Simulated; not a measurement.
Chalcopyrite CdSnP₂ was calculated with RPBE (PAW).

Numerical settings: plane-wave cutoff 520 eV, 8×8×8 k mesh, Fermi–Dirac smearing 0.01 eV, scalar-relativistic PAW data made under PBE.

Shape and atoms are relaxed at each volume.

Pressure at four volumes; x = ln(V/27.023 Å³). One pressure is withheld.

```tsv
V (Å³/atom)	x	P (GPa)
25.942	-0.0408	?
26.482	-0.0202	1.10
27.023	0.0000	0.00
28.103	0.0392	-1.84
```

Pass a parabola P(x) through the three rows shown, estimate the bulk modulus and its pressure derivative near zero pressure, and predict the withheld pressure.

Slopes between the rows: (0.00 − (1.10))/(0.0000 − (-0.0202)) = -54.46 and (-1.84 − (0.00))/(0.0392 − (0.0000)) = -46.94 GPa. Their difference over the span 0.0594 is c = 7.52/0.0594 = 126.6 GPa, so P(x) = 1.10 + (-54.46)(x − (-0.0202)) + 126.6 (x − (-0.0202))(x − (0.0000)). At the middle row B = −dP/dx = −[-54.46 + 126.6 × 0.0202] = 51.9 GPa, and B′ = dB/dP = 2c/B = 4.9. At x = -0.0408 the parabola gives 2.33 GPa; the run gives 2.32 GPa. The Birch–Murnaghan fit to the energies at all volumes has B0 = 51.5 GPa and B′ = 4.8.

Note: the relaxation could not lower the start's symmetry, so the cell can be a saddle point above a distorted one.

Spin–orbit coupling is not included.
